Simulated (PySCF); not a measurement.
Ionisation and electron attachment of `FC(F)=CCl` (C2HClF2)

Molecule: `FC(F)=CCl` (C2HClF2). Non-hydrogen atoms are numbered in `[F:1][C:2]([F:3])=[CH:4][Cl:5]`.

Computed at ωB97X-D3(BJ)/ma-def2-TZVP // PBE0-D3(BJ)/ma-def2-SVP with PySCF (density fitting, grid level 2). Thermal corrections: PBE0-D3(BJ)/ma-def2-SVP frequencies, unscaled, ideal gas at 298.15 K and 1 bar, quasi-RRHO entropy.

Frontier levels of the parent: HOMO -9.85 eV, LUMO 1.14 eV.

Oxidation to the radical cation:
| Property | Result |
| --- | --- |
| Vertical ionisation energy (electronic) | 9.97 eV |
| Adiabatic ionisation energy (with zero-point energy) | 9.64 eV |
| Adiabatic, electronic part | 9.63 eV |
| Vertical gap at the product's structure | 9.18 eV |
| Inner reorganisation energy (four-point) | 790 meV |
| Relaxation of product / of parent | 335 / 454 meV |
| ⟨S²⟩ of the product | 0.754 |
| Largest spin populations | C4 0.38, Cl5 0.26, C2 0.24 |
| Largest changes of atomic charge | Cl5 0.35, C2 0.19, C4 0.14, F3 0.13 |
| Distances that move most (Å) | C2–C4 1.330 → 1.408; C4–Cl5 1.715 → 1.640; C2–F3 1.311 → 1.259; F1–C2 1.305 → 1.258 |
| Potential in DMSO | 7.01 V absolute, 2.48 V against Fc+/Fc computed at 4.53 V (solvation -8 → -260 kJ/mol) |

Vertical electron affinity to the radical anion: -1.04 eV. The extra electron is not bound at this structure, the number hangs on the basis, and the ion was not relaxed.

Solvents are IEF-PCM continua (electrostatics only, gas-phase structures); absolute potentials refer to an electron at rest in vacuum. Fc+/Fc in DMSO, 4.53 V, is ωB97X-D3(BJ)/ma-def2-TZVP on PBE0-D3(BJ)/def2-SVP structures with GFN2-xTB thermal terms. Benchmark calculations put it near 5.0 V in acetonitrile and DMSO, so it is about 0.5 V low, and the value against it can read up to that much too high.

Measured values (NIST Chemistry WebBook, evaluated or the median of agreeing entries): adiabatic ionisation energy 9.80 eV (computed 9.64, difference -0.16).

Note: spin-orbit coupling is left out of the energies, which matters for open shells on the heavier atoms.

Hardware: 1 thread of Arm Neoverse V1, shared with other jobs. Command: `OMP_NUM_THREADS=1 python redox_run.py task.json out`. Structures, frequencies and single points: 8.8 min.
